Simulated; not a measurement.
The cluster C4H2⁺ (the lowest doublet isomer of a short search). Total charge 1; doublet. Geometry PBE-D4/def2-TZVP, basis def2-TZVP.

```
atom    x (Å)    y (Å)    z (Å)
  C1  -0.0211  -0.6476   0.1447
  C2   0.0608   1.8588  -0.4151
  C3  -0.0609  -1.8588   0.4149
  C4   0.0212   0.6476  -0.1445
  H5   0.0954   2.9137  -0.6507
  H6  -0.0953  -2.9137   0.6506
```

```tsv
run	HOMO (eV)	LUMO (eV)
A	-13.27	-12.95
B	-14.35	-11.89
C	-13.46	-12.58
D	-13.40	-13.35
E	-14.14	-12.17
F	-15.30	-10.71
```

B3LYP takes the VWN-RPA correlation. HOMO above LUMO, or a gap near zero within one spin, warns that the state may not be the lowest or that an electron is smeared out. The structure comes from a short search, and lower isomers may exist.

HOMO and LUMO are taken over both spins.

Q: The runs used B3LYP, BHLYP, LDA (SPW92), PBE, PBE0, r2SCAN. Estimate which is which.

A: A PBE (0 % exact exchange); B PBE0 (25 % exact exchange); C r2SCAN (0 % exact exchange); D LDA (SPW92) (0 % exact exchange); E B3LYP (20 % exact exchange); F BHLYP (50 % exact exchange). Exact exchange lowers occupied and raises empty levels; among semilocal functionals meta-GGAs tend to open the gap a little, and such runs are hard to tell apart. The gap grows from 0.05 eV (LDA (SPW92)) to 4.59 eV (BHLYP). At LDA (SPW92)/def2-TZVP the gap within one spin of the charge 1 doublet nearly closes, so an electron or hole may be smeared out by delocalisation error.

Time and hardware: 6 timed runs behind this (inputs of 6 atoms) took 1.6 to 10 s of wall time each (median 4.4 s), on 4 threads of Arm Neoverse V2. For example: PBE-D4/def2-TZVP single point, 10 s. Launch command: `dft run in.yaml --threads 4 --pin off --events-out ev --progress --plain --max-ram 3916MiB`. The hosts were shared with other jobs. The program was a development build.
